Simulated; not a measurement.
Debugging a ranking of conformers of C4H8O2, SMILES OCC1COC1 (the DFT code, driven from Python).

`c4h8o2_conformers.py`:
```python
import dft
from rdkit import Chem
from rdkit.Chem import AllChem

BASIS_SET = "6-31G*"
XC = "HF"
NET_CHARGE = -1


def main() -> None:
    rd = Chem.AddHs(Chem.MolFromSmiles("OCC1COC1"))
    ids = list(AllChem.EmbedMultipleConfs(rd, numConfs=20, randomSeed=337, pruneRmsThresh=0.4))
    field = [energy for _, energy in AllChem.MMFFOptimizeMoleculeConfs(rd)]
    distinct = {round(e, 2): i for i, e in zip(ids, field)}
    chosen = sorted(distinct.items())[:4]
    found = []
    for force_field, index in chosen:
        c4h8o2 = dft.Crystal.molecule()
        for atom, xyz in zip(rd.GetAtoms(), rd.GetConformer(index).GetPositions()):
            c4h8o2 = c4h8o2.atom(atom.GetSymbol(), xyz.round(5).tolist())
        calculation = (
            c4h8o2.calculation()
            .basis(gaussian=BASIS_SET)
            .functional(XC)
            .charge(NET_CHARGE)
        )
        found.append(calculation.run().report["free_energy_ev"])
    print("conformer   MMFF (kcal/mol)   this level (kcal/mol)")
    for (force_field, index), e in zip(chosen, found):
        print(f"{index:9d} {force_field - chosen[0][0]:17.2f} {23.060548 * (e - min(found)):17.3f}")


if __name__ == "__main__":
    main()
```

Output of `python c4h8o2_conformers.py`:
```text
conformer   MMFF (kcal/mol)   this level (kcal/mol)
        3              0.00             5.935
        1              0.77             4.168
        2              3.55             0.000
        4              3.72            10.890
```

The script ran to its end, but the result can't be trusted. Why?

The fault: the net charge is wrong for this system. Mended:

```diff
--- before
+++ after
@@ -6,3 +6,2 @@
 XC = "HF"
-NET_CHARGE = -1
 
@@ -24,3 +23,2 @@
             .functional(XC)
-            .charge(NET_CHARGE)
         )
```

After the fix:

`python c4h8o2_conformers.py` gives:
```text
conformer   MMFF (kcal/mol)   this level (kcal/mol)
        3              0.00             0.000
        1              0.77             1.260
        2              3.55             1.307
        4              3.72             0.868
```

The conformers keep their force-field geometries. The whole script took 6.7 s on 1 thread of Arm Neoverse V1, on a shared host, peak memory 0.32 GiB.
